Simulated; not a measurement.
Gas-phase electronic energies from the program, PBE0-D4/def2-TZVP geometries. CCSD(T)/CBS adds triple-zeta CCSD(T) − MP2 to the extrapolated MP2 energy (def2 sets, frozen cores). This one scheme is used for every species. DFT in def2-TZVPP. One conformer a species, not always the lowest.

Consider the substitution at a C–S bond: `FC1(S)C=N1` + NH₃ → `NC1(F)C=N1` + H₂S.

CCSD(T)/CBS gives -0.07 eV.

Problem. Another level gave -0.10 eV. Which?
A. B97M-V/def2-TZVPP
B. BHLYP/def2-TZVPP
C. HF/def2-TZVPP
D. revPBE-D4/def2-TZVPP

Solution. A. B97M-V -0.10, BHLYP -0.17, revPBE-D4 -0.04, HF/def2-TZVPP -0.25 eV.

Largest T1 diagnostic among the species: 0.012.

From PBE to PBE0 (25 % exact exchange), in def2-TZVPP and without D4, ΔE moves by −0.05 eV. At CCSD(T), def2-SVP lies −0.20 eV from the extrapolated value and def2-TZVPP −0.04 eV. In def2-TZVPP, CCSD(T) changes the Hartree–Fock value by +0.13 eV (the triples alone add +0.03 eV) and MP2 changes it by +0.19 eV.

CCSD(T)/CBS has its own doubt, a few kJ/mol and more with outer-core shells, so smaller differences from it don't rank the levels.

Wall times of runs on species here (3 to 8 atoms): revPBE-D4/def2-TZVPP single point (4 runs), 0.15 to 2.2 s each; PBE0-D4/def2-TZVP vibrational analysis (4 runs), 2.9 s to 1.9 min each. They ran on 2 threads of various AMD EPYC and Arm Neoverse processors (where recorded). Some hosts were shared, so the times are rough. The program was a development build.
